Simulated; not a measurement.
**BH₂+ (singlet): wave-function methods side by side at distance B1–H2 = 4.099 Å, aug-cc-pVTZ**

An exercise on one series of results from a longer session: the logs are not shown, and one member is left open.

The runs use an electronic-structure code, Gaussian basis; aug-cc-pVTZ, core rule «outside noble gas», up to 1 orbitals frozen.

To be run: UHF; CCSD(T) on RHF; CCSD(T) on UHF; BCCD(T) on RHF; CCSDT(Q) on RHF; CCSDT(Q) on UHF; CASSCF and NEVPT2, 4 electrons in 6 orbitals; Full CI.

18 further runs of the same task are left out: 11 that didn't finish, 7 set aside as unsound or not needed.

## What is computed

The geometry derives from a PBE0/def2-TZVP stationary point (not a proven minimum). One bond is set to the value named and the two fragments are kept rigid.

3 atoms, charge 1, spin multiplicity 1.

Atoms are counted from 1 here; the program's logs count them from 0.

Bond lengths: B1–H3 1.179 Å.

Coordinates:

```xyz
3
charge 1, multiplicity 1
B     0.0000    0.0000    0.9733
H     0.0000    0.0000   -3.1257
H     0.0000    0.0000    2.1525
```

The first run:

in.yaml reads:

```yaml
crystal:
  periodic: [false, false, false]
  atoms:
    - {symbol: B, position_ang: [0.000000, 0.000000, 0.973273]}
    - {symbol: H, position_ang: [0.000000, 0.000000, -3.125727]}
    - {symbol: H, position_ang: [0.000000, 0.000000, 2.152454]}
basis:
  gaussian: {orbitals: aug-cc-pVTZ}
total_charge: 1
magnetization: {spin_polarized: true, initial_magnetization: 0}
hamiltonian: {xc: hf}
output: {orbitals: {seedname: orbitals}}
```

Launch:

```bash
dft run in.yaml --threads 1 --pin off --events-out ev --progress --plain --max-ram 2393MiB
```

Steps of the session up to this table: UHF; CCSD(T) on RHF; CCSD(T) on UHF; BCCD(T) on RHF; CCSDT(Q) on RHF; CCSDT(Q) on UHF; CASSCF and NEVPT2, 4 electrons in 6 orbitals; Full CI.

One of the session's tables, all rows but one given; the rest of the session is left out.

```
        method  from FCI (meV)
           RHF         +5105.5
           UHF         +1423.2
          RMP2               ?
          UMP2          +377.3
         RCCSD          +236.7
         UCCSD           +31.4
      RCCSD(T)          -362.8
      UCCSD(T)           +12.3
       BCCD(T)           -60.0
        RCCSDT            +3.2
        UCCSDT            +3.7
     RCCSDT(Q)            -8.7
     UCCSDT(Q)            +3.0
CASSCF valence          +585.7
NEVPT2 valence          +214.0
           FCI               0
```

Q: Estimate the row for RMP2 from the others.

**Answer.** from FCI (meV): +1828.7. In the column «from FCI (meV)» it lies between UHF (+1423.2) and RHF (+5105.5).

The program flags RCCSD(T), BCCD(T), RCCSDT(Q) as in doubt (see the logs), so those rows may rest on another solution; read them beside their warnings.

Caveats from the session: The determinant is far from a pure spin state, so its energy mixes those of several spin states (harmless only where they are near-degenerate, as at dissociation). The report flags that the cluster equations may have other roots. The program flags RCCSD(T), BCCD(T), RCCSDT(Q) as in doubt, so those rows may rest on another solution; read them beside their warnings. RCCSD(T), BCCD(T), RCCSDT(Q) fall below full CI, which methods that aren't variational can do. Restricted and unrestricted rows rest on different reference determinants; where their highest levels disagree by more than a few hundredths of an eV, they describe different states and don't form one ladder. Warnings in the runs' records: large orbital response.

Cost: 8 timed runs behind this (inputs of 3 atoms) took 0.36 s to 2 min of wall time each (median 13 s), on one thread of Arm Neoverse V2. For example: BCCD(T)/aug-cc-pVTZ, 2.4 s; CCSD(T)/aug-cc-pVTZ (2 runs), 7.5 to 18 s each; CCSDT(Q)/aug-cc-pVTZ (2 runs), 37 s to 2 min each. Each time covers all that its run computed. The hosts were shared with other jobs. The program was a development build.
